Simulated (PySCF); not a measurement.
Gas-phase reaction: 2 CH2CHF + H2 = 2 F + C4H8 (1-butene)

Energies from PySCF (xtb for GFN2), thermal terms from the rigid-rotor harmonic-oscillator model, ideal gas at 1 bar. S°(298 K) at PBE0/def2-TZVP differs from the NASA 1993 table for C4H8 (1-butene) (-15 J/mol/K); whether the harmonic model or the table's entry is off was not settled. † marks an energy on the PBE0/def2-TZVP geometry and frequencies; other levels use their own. MP2 and CCSD(T) freeze the core. Open shells (unrestricted): F (multiplicity 2, electronic degeneracy 6); the rest are closed-shell singlets. GFN2 has no spin-polarisation term. Spin-orbit splitting is ignored; it lowers the true energy and changes the entropy of F. B3LYP is the form with VWN-RPA correlation. MP2 isn't extrapolated to the basis-set limit; its ΔH°(298 K) is 413.4 kJ in def2-SVP and 457.9 kJ in def2-TZVPP. CCSD(T) isn't extrapolated to the basis-set limit. The harmonic model lacks anharmonicity and excited electronic states, which grow with temperature; levels with a mode under 35 cm⁻¹ are left out. Internal rotation in C4H8 (1-butene) is treated as a harmonic vibration of one conformer, which makes the entropy rough.

ΔH° and ΔS° at 298 K: B3LYP/def2-TZVP† 459 kJ, -21 J/K; BLYP/def2-TZVP† 506 kJ, -21 J/K; CCSD(T)/def2-SVP† 384 kJ, -21 J/K; GFN2-xTB 404 kJ, -21 J/K; HF/def2-TZVP† 201 kJ, -21 J/K; MP2/def2-TZVPP† 458 kJ, -21 J/K.

Q: With the heat capacities included, give log10 K (1 bar) at 500, 1200, 1400, 1600, 2000 K from B3LYP/def2-TZVP†, BLYP/def2-TZVP†, CCSD(T)/def2-SVP†, GFN2-xTB, HF/def2-TZVP†, MP2/def2-TZVPP†.

A: 
```tsv
T (K)	B3LYP/def2-TZVP†	BLYP/def2-TZVP†	CCSD(T)/def2-SVP†	GFN2-xTB	HF/def2-TZVP†	MP2/def2-TZVPP†
500	-49.1	-54.0	-41.2	-43.3	-22.1	-49.0
1200	-21.1	-23.1	-17.8	-18.8	-9.8	-21.0
1400	-18.2	-19.9	-15.4	-16.2	-8.5	-18.1
1600	-16.0	-17.5	-13.5	-14.3	-7.6	-16.0
2000	-12.9	-14.1	-10.9	-11.6	-6.1	-12.9
```
